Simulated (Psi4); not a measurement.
**AlO (oxoaluminum): UPBE/cc-pVDZ (Cholesky decomposition, cholesky tolerance 0.001, sweep point 6)**

What is the vertical electron affinity of AlO (oxoaluminum) at UPBE/cc-pVDZ (Cholesky decomposition, cholesky tolerance 0.001, sweep point 6)? 

Program for the calculation: Psi4 1.11.

### Step 1. The structure to begin with

AlO has 2 atoms, charge 0, and is taken as a doublet. As SMILES, `[O]=[Al]`. The coordinates come from a PBE0-D4/def2-TZVP relaxation.

Bond lengths: O1–Al2 1.620 Å.

### Step 2. A single-point energy at UPBE/cc-pVDZ (Cholesky decomposition, cholesky tolerance 0.001, sweep point 6)

calc.py

```python
import psi4

psi4.set_memory('1600 MB')
psi4.set_num_threads(1)
psi4.set_output_file('alo.out', False)

mol = psi4.geometry("""
0 2
O      0.000000     0.000000    -0.024920
Al     0.000000     0.000000     1.594970
symmetry c1
""")

options = {'basis': 'cc-pVDZ', 'reference': 'uks', 'puream': True, 'scf_type': 'cd', 'dft_radial_points': 99, 'dft_spherical_points': 590, 'cholesky_tolerance': 0.001, 'maxiter': 100}
psi4.set_options(options)

e_tot, wfn = psi4.energy('pbe', molecule=mol, return_wfn=True)
print(f'pbe energy: {e_tot:.10f} Eh')
```

Launch:

```
$ python calc.py
```

alo.out:

```text
[...]
  Running in c1 symmetry.
[...]
  Nuclear repulsion =   33.974177203192809
[...]
  Multiplicity = 2
[...]
  Nalpha       = 11
  Nbeta        = 10
[...]
    Number of basis functions: 32
[...]
   @UKS iter   1:  -316.91135535801982   -5.67789e-03   3.12782e-02 DIIS/ADIIS
[...]
   @UKS iter  12:  -317.40058727455727   -7.13271e-10   3.48769e-07 DIIS
[...]
   @S^2 Observed:                7.541450343E-01
[...]
    Orbital Energies [Eh]
    ---------------------
    Alpha Occupied:
       1A    -55.425585     2A    -18.739102     3A     -3.965840
       4A     -2.568970     5A     -2.568970     6A     -2.568460
       7A     -0.808709     8A     -0.327973     9A     -0.243794
      10A     -0.243794    11A     -0.239309
    Alpha Virtual:
      12A     -0.075789    13A     -0.075789    14A      0.007792
      15A      0.134125    16A      0.187035    17A      0.187035
      18A      0.222298    19A      0.222298    20A      0.241304
      21A      0.298939    22A      0.298939    23A      0.527601
      24A      0.999171    25A      1.017760    26A      1.017760
[...]
  @UKS Final Energy:  -317.40058727455727
   => Energetics <=
    Nuclear Repulsion Energy =             33.9741772031928093
    One-Electron Energy =                -508.5006194922115696
    Two-Electron Energy =                 184.0996603759807613
    DFT Exchange-Correlation Energy =     -26.9738053615192648
    Empirical Dispersion Energy =           0.0000000000000000
    VV10 Nonlocal Energy =                  0.0000000000000000
    Total Energy =                       -317.4005872745572674
[...]
 Multipole Moments:
 ------------------------------------------------------------------------------------
     Multipole            Electronic (a.u.)      Nuclear  (a.u.)        Total (a.u.)
 ------------------------------------------------------------------------------------
 L = 1.  Multiply by 2.5417464519 to convert [e a0] to [Debye]
 Dipole X            :          0.0000000            0.0000000            0.0000000
 Dipole Y            :          0.0000000            0.0000000            0.0000000
 Dipole Z            :          1.9756836           -0.5640171            1.4116666
 Magnitude           :                                                    1.4116666
[...]
```

The script printed:

```text
pbe energy: -317.4005872746 Eh
```

Run time: 6.9 s. Hardware: 1 thread of Intel Xeon at 2.70GHz, shared host; peak memory 0.42 GiB.

### Step 3. The singlet anion

run.py

```python
import psi4

psi4.set_memory('1600 MB')
psi4.set_num_threads(1)
psi4.core.set_output_file('run.log', False)

molecule = psi4.geometry("""
-1 1
O      0.000000     0.000000    -0.024920
Al     0.000000     0.000000     1.594970
symmetry c1
""")

options = {'basis': 'cc-pVDZ', 'puream': True, 'scf_type': 'cd', 'dft_radial_points': 99, 'dft_spherical_points': 590, 'cholesky_tolerance': 0.001}
psi4.set_options(options)

E, wfn = psi4.energy("pbe", return_wfn=True)
print('E =', round(E, 9))
```

Launch:

```
$ python run.py
```

run.log:

```text
=> Loading Basis Set <=

    Name: CC-PVDZ
    Role: ORBITAL
    Keyword: BASIS

         ---------------------------------------------------------
                                   SCF
                              RKS Reference
                        1 Threads,   1525 MiB Core
         ---------------------------------------------------------

  ==> Geometry <==

    Molecular point group: c1
    Full point group: C_inf_v

    Geometry (in Angstrom), charge = -1, multiplicity = 1:

       Center              X                  Y                   Z               Mass
    ------------   -----------------  -----------------  -----------------  -----------------
         O            0.000000000000     0.000000000000    -1.017001665941    15.994914619570
         AL           0.000000000000     0.000000000000     0.602888334059    26.981538530000

  Running in c1 symmetry.

  Rotational constants: A = ************  B =      0.63975  C =      0.63975 [cm^-1]
  Rotational constants: A = ************  B =  19179.09385  C =  19179.09385 [MHz]
  Nuclear repulsion =   33.974177203192809

  Charge       = -1
  Multiplicity = 1
  Electrons    = 22
  Nalpha       = 11
  Nbeta        = 11

  ==> Algorithm <==

  SCF Algorithm Type is CD.
  DIIS enabled.
  MOM disabled.
  Fractional occupation disabled.
  Guess Type is SAD.
  Energy threshold   = 1.00e-06
  Density threshold  = 1.00e-06
  Integral threshold = 1.00e-12

  ==> Primary Basis <==

  Basis Set: CC-PVDZ
    Blend: CC-PVDZ
    Number of shells: 14
    Number of basis functions: 32
    Number of Cartesian functions: 34
    Spherical Harmonics?: true
    Max angular momentum: 2

  ==> DFT Potential <==

   => LibXC <=

    Version 7.1.2

   => Composite Functional: PBE <=

    PBE GGA Exchange-Correlation Functional

    Deriv               =              1
    GGA                 =           TRUE
    Meta                =          FALSE

    Exchange Hybrid     =          FALSE
    MP2 Hybrid          =          FALSE

   => Exchange Functionals <=

    1.0000     XC_GGA_X_PBE

   => Correlation Functionals <=

    1.0000     XC_GGA_C_PBE

   => LibXC Density Thresholds  <==

    XC_GGA_C_PBE:  1.00E-12
    XC_GGA_X_PBE:  1.00E-15

   => Molecular Quadrature <=

    Radial Scheme          =       TREUTLER
    Pruning Scheme         =           NONE
    Nuclear Scheme         =       TREUTLER

    Blocking Scheme        =         OCTREE
    BS radius alpha        =              1
    Pruning alpha          =              1
    Radial Points          =             99
    Spherical Points       =            590
    Total Points           =         111374
    Total Blocks           =            928
    Max Points             =            256
    Max Functions          =             32
    Weights Tolerance      =       1.00E-15

  ==> Integral Setup <==

  ==> CDJK: Cholesky-decomposed J/K Matrices <==

    J tasked:                     Yes
    K tasked:                      No
    wK tasked:                     No
    Integrals threads:              1
    Memory [MiB]:                1044
    Algorithm:                   Core
    Integral Cache:              NONE
    Schwarz Cutoff:             1E-12
    Cholesky tolerance:      1.00E-03
    No. Cholesky vectors:         126

  Cached 100.0% of DFT collocation blocks in 0.098 [GiB].

  Minimum eigenvalue in the overlap matrix is 2.5481084517E-02.
  Reciprocal condition number of the overlap matrix is 8.9507410656E-03.
    Using symmetric orthogonalization.

  ==> Pre-Iterations <==

  SCF Guess: Superposition of Atomic Densities via on-the-fly atomic UHF (no occupation information).

   -------------------------
    Irrep   Nso     Nmo
   -------------------------
     A         32      32
   -------------------------
    Total      32      32
   -------------------------

  ==> Iterations <==

                        Total Energy        Delta E     RMS |[F,P]|

   @RKS iter SAD:  -316.90567747174993   -3.16906e+02   0.00000e+00
   @RKS iter   1:  -316.97623201971692   -7.05545e-02   3.23879e-02 DIIS/ADIIS
   @RKS iter   2:  -309.93995701069832    7.03628e+00   6.83355e-02 DIIS/ADIIS
   @RKS iter   3:  -317.38916874864941   -7.44921e+00   1.51233e-02 DIIS/ADIIS
   @RKS iter   4:  -317.43592982181394   -4.67611e-02   8.27348e-03 DIIS/ADIIS
   @RKS iter   5:  -317.46240288817052   -2.64731e-02   5.12542e-03 DIIS/ADIIS
   @RKS iter   6:  -317.47499690633811   -1.25940e-02   1.31683e-03 DIIS/ADIIS
   @RKS iter   7:  -317.47586547468751   -8.68568e-04   2.07070e-04 DIIS/ADIIS
   @RKS iter   8:  -317.47588650796422   -2.10333e-05   2.73564e-05 DIIS
   @RKS iter   9:  -317.47588689050286   -3.82539e-07   2.42954e-07 DIIS
  Energy and wave function converged.

  ==> Post-Iterations <==

   Electrons on quadrature grid:
      Ntotal   =   22.0000000426 ; deviation = 4.260e-08

    Orbital Energies [Eh]
    ---------------------

    Doubly Occupied:

       1A    -55.120436     2A    -18.463389     3A     -3.665629
       4A     -2.269935     5A     -2.269935     6A     -2.264845
       7A     -0.534670     8A     -0.049546     9A      0.007811
      10A      0.007811    11A      0.039151

    Virtual:

      12A      0.157807    13A      0.157807    14A      0.223566
      15A      0.363028    16A      0.413411    17A      0.413411
      18A      0.466268    19A      0.466268    20A      0.484139
      21A      0.553190    22A      0.553190    23A      0.783514
      24A      1.253432    25A      1.254489    26A      1.254489
      27A      2.032568    28A      2.808630    29A      2.808631
      30A      2.870620    31A      2.870620    32A      3.035135

    Final Occupation by Irrep:
              A
    DOCC [    11 ]
    NA   [    11 ]
    NB   [    11 ]

  @RKS Final Energy:  -317.47588689050286

   => Energetics <=

    Nuclear Repulsion Energy =             33.9741772031928093
    One-Electron Energy =                -514.3891105640450405
    Two-Electron Energy =                 190.1469585737194734
    DFT Exchange-Correlation Energy =     -27.2079121033701412
    Empirical Dispersion Energy =           0.0000000000000000
    VV10 Nonlocal Energy =                  0.0000000000000000
    Total Energy =                       -317.4758868905028635

Computation Completed

Properties will be evaluated at   0.000000,   0.000000,   0.000000 [a0]

Properties computed using the SCF density matrix

 Multipole Moments:

 ------------------------------------------------------------------------------------
     Multipole            Electronic (a.u.)      Nuclear  (a.u.)        Total (a.u.)
 ------------------------------------------------------------------------------------

 L = 1.  Multiply by 2.5417464519 to convert [e a0] to [Debye]
 Dipole X            :         -0.0000000            0.0000000           -0.0000000
 Dipole Y            :         -0.0000000            0.0000000           -0.0000000
 Dipole Z            :          0.5761684           -0.5640171            0.0121513
 Magnitude           :                                                    0.0121513

 ------------------------------------------------------------------------------------

	total time  =          5 seconds =       0.08 minutes
```

The script printed:

```text
E = -317.475886891
```

Run time: 7.5 s. Hardware: 1 thread of Intel Xeon at 2.70GHz, shared host; peak memory 0.42 GiB.

### Step 4. Summary of results

At UPBE/cc-pVDZ (Cholesky decomposition, cholesky tolerance 0.001, sweep point 6):

| quantity | value |
| --- | --- |
| doublet AlO: total energy | -317.40059 Eh |
| doublet AlO: dipole moment | 3.59 D |
| doublet AlO: HOMO energy (highest over α and β) | -6.42 eV |
| doublet AlO: LUMO energy (lowest over α and β) | -5.16 eV |
| doublet AlO: ⟨S²⟩ | 0.754 |
| singlet anion: total energy | -317.47589 Eh |
| singlet anion: HOMO energy | 1.07 eV |
| singlet anion: LUMO energy | 4.29 eV |
| singlet anion: HOMO–LUMO gap (to an unbound level, set by the basis) | 3.23 eV |
| vertical electron affinity (to the singlet anion) | 2.049 eV |

What this shows: At fixed nuclei the extra electron is bound by 2.05 eV (198 kJ/mol). The HOMO (singlet anion) lies at positive energy, 1.07 eV, as semi-local functionals often give for anions; only total energies tell whether the electron is bound.
